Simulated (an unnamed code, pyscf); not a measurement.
BH₂• (SMILES [BH2]) + NH₃ (SMILES N) -> H₂B–NH₂ (SMILES BN) + H• (SMILES [H]), a substitution at N on the doublet surface: H–N broken, B–N formed. PySCF, gas phase, ωB97X-D3(BJ)/def2-SVP geometries. Wave-function energies: unnamed code, frozen core, RHF or UHF references. In kcal/mol, from the separated reactants.

```tsv
level	barrier	reaction energy
ωB97X-D3(BJ)/def2-TZVP	-17.49	-35.55
PBE/def2-TZVP	-28.78	-36.69
CCSD(T)/cc-pV(D+d)Z	-16.81	-35.20
CCSDT(Q)/cc-pV(D+d)Z	?	?
CCSD(T)/cc-pV(T+d)Z	-16.22	-33.23
CCSD(T)/cc-pV(Q+d)Z	?	-33.06
```

Task: Some entries are withheld; supply them.

Result: 
- CCSDT(Q)/cc-pV(D+d)Z, barrier: -17.10
- CCSDT(Q)/cc-pV(D+d)Z, reaction energy: -35.26
- CCSD(T)/cc-pV(Q+d)Z, barrier: -16.31

In cc-pV(D+d)Z, going from CCSD(T) to CCSDT(Q) shifts the barrier by -0.28 and the reaction energy by -0.07 kcal/mol. With HF in the quadruple-zeta basis and the correlation energy extrapolated as X⁻³ from X = 3, 4, CCSD(T) gives -16.40 and -33.15; adding the double-zeta shift gives ΔE‡ = -16.68 and ΔE = -33.22 kcal/mol, without core correlation, relativity or geometry relaxation at these levels. On the reactant side the descent ends in an adduct with a B–N contact, 35.99 kcal/mol under the separated species and 18.51 kcal/mol under the saddle at ωB97X-D3(BJ)/def2-TZVP. At ωB97X-D3(BJ)/def2-TZVP, PBE the saddle lies under the separated reactants, which points to a path from their complex (located at ωB97X-D3(BJ) alone). What is counted as formed (B–N) is already present as a longer contact in the reactant adduct; forming that adduct is a step of its own. This is the saddle that the search found; another between the same sides may lie lower. The angle at the attacked N is 121°.
